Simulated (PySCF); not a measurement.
Compound: methyl propiolate, C4H4O2.
Structure used (PBE0-D3(BJ)/def2-SVP), in Å, numbered top down from 1:
```
atom  x, y, z in Å
C1     2.897    0.255   -0.060
C2     1.695    0.341    0.052
C3     0.260    0.525    0.187
O4    -0.289    1.593    0.151
O5    -0.362   -0.642    0.357
C6    -1.771   -0.568    0.499
H7     3.964    0.174   -0.164
H8    -2.230   -0.115   -0.392
H9    -2.119   -1.600    0.623
H10   -2.045    0.037    1.376
```

The closed-shell ground state was solved at several levels (PySCF, density fitting, gas phase, non-relativistic).

```csv
level,basis functions,HOMO (eV),LUMO (eV),gap (eV),dipole (D)
PBE0/def2-TZVP,210,-8.30,-1.37,6.93,1.88
BHandHLYP/pcSseg-2,272,-9.69,-0.33,9.36,1.97
BP86/pcSseg-2,272,-6.87,-2.45,4.42,1.87
LDA/pcSseg-2,272,-6.98,-2.63,4.35,1.89
PBE0/6-31G*,92,-7.97,-0.98,6.99,1.79
B3LYP/pcJ-1,202,-8.02,-1.54,6.48,1.86
PBE0/def2-SVPD,158,-8.38,-1.45,6.93,1.90
B97-2/pcSseg-2,272,-8.04,-1.47,6.57,1.90
BLYP/pcSseg-2,272,-6.65,-2.24,4.41,1.87
"PBE0/6-311+G(2d,p)",186,-8.34,-1.44,6.90,1.89
PBE/pcSseg-2,272,-6.77,-2.37,4.40,1.86
```

Q: Estimate the row for PBE0/def2-SVP, a basis of 104 functions; the other rows only guide the guess.

A: HOMO -8.18 eV, LUMO -1.19 eV, gap 6.99 eV, dipole 1.77 D.

Q: Over all these levels, which gives the widest orbital gap and which the narrowest?

A: BHandHLYP/pcSseg-2 (global hybrid, 50 % exact exchange) has the widest, 9.36 eV, and LDA/pcSseg-2 (LDA) the narrowest, 4.35 eV. The two share the basis. From the narrowest to the widest the HOMO moves by -2.71 eV and the LUMO by +2.30 eV.

Q: How much does the basis alone move the frontier levels among the 5 PBE0 rows (the withheld one included)?

A: The HOMO by 0.41 eV and the LUMO by 0.47 eV. By rising basis size (HOMO, LUMO in eV): 6-31G* -7.97, -0.98; def2-SVP -8.18, -1.19; def2-SVPD -8.38, -1.45; 6-311+G(2d,p) -8.34, -1.44; def2-TZVP -8.30, -1.37.

Q: In the pcSseg-2 basis, how does the gap go with the fixed share of exact exchange?

A: LDA (0 %) 4.35 eV; PBE (0 %) 4.40 eV; BLYP (0 %) 4.41 eV; BP86 (0 %) 4.42 eV; B97-2 (21 %) 6.57 eV; BHandHLYP (50 %) 9.36 eV. Each rise in the share widens the gap here.

Q: How far do the dipole and the HOMO energy spread over the levels?

A: The dipole runs from 1.77 to 1.97 D (mean 1.87 D) and the HOMO from -9.69 to -6.65 eV.

One conformer stands for the species.

Time and hardware: 12 timed runs behind this (inputs of 10 atoms) took 6.1 s to 1.8 min of wall time each (median 25 s), on one thread of various AMD EPYC, Arm Neoverse and Intel Xeon processors (where recorded). Of these: PBE0/6-31G* NMR shielding, 6.1 s; PBE0/6-311+G(2d,p) NMR shielding, 15 s; PBE0/def2-TZVP NMR shielding, 18 s; LDA/pcSseg-2 NMR shielding, 38 s; BP86/pcSseg-2 NMR shielding, 48 s; TDDFT PBE0/def2-SVPD, 1.8 min. The times give a sense of scale, and aren't a controlled comparison. Some hosts were shared with other jobs, which can slow a run.
